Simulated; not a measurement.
A made-up structure of C₄H₃N, closed shell:

```
8
angstrom
C 0.9536 1.5717 1.0438
C 0.1999 0.9318 0.3595
N -0.1721 -0.9253 -1.1297
C -0.7061 0.2989 -0.4313
C -0.8931 -1.1626 -0.1138
H 1.6157 2.1440 1.6472
H 0.3996 -1.1136 -1.9532
H -1.4276 -1.7349 0.6208
```

It is relaxed with PBE-D4/def2-SVP and then PBE0-D4/def2-TZVP. Atoms count as bonded within 1.22 times the sum of their covalent radii (H–H: 0.88 Å). The end point is not checked to be a true minimum.

**Question.** Does its bonding change? (A judgement: the text doesn't fix the answer.)

**Answer.** The calculation gives: Yes. Formed: none; broken: N3–C4.

Where it ends: The first stage lowers the energy by 2.02 eV in 56 steps. It ends as C₄H₃N ([CH][C][C][CH][NH]):
```
8
angstrom
C 0.6135 2.2642 1.4077
C 0.3614 1.1620 0.7593
N -0.2865 -1.2913 -1.7877
C -0.0375 0.1972 0.0630
C -0.4714 -0.9632 -0.5676
H 1.5325 2.4133 1.9719
H -0.7194 -2.1932 -1.9681
H -1.0227 -1.5792 0.1648
```

Labels in which every atom is bracketed show which atoms are joined, not bond orders.

For scale, one of the runs: PBE0-D4/def2-TZVP relaxation, 173 basis functions, launched by `dft run in.yaml --threads 2 --pin off --events-out ev --progress --plain --max-ram 4352MiB`. The run took about 120 s on 2 CPU threads of an Intel Xeon Platinum 8259CL (shared host).
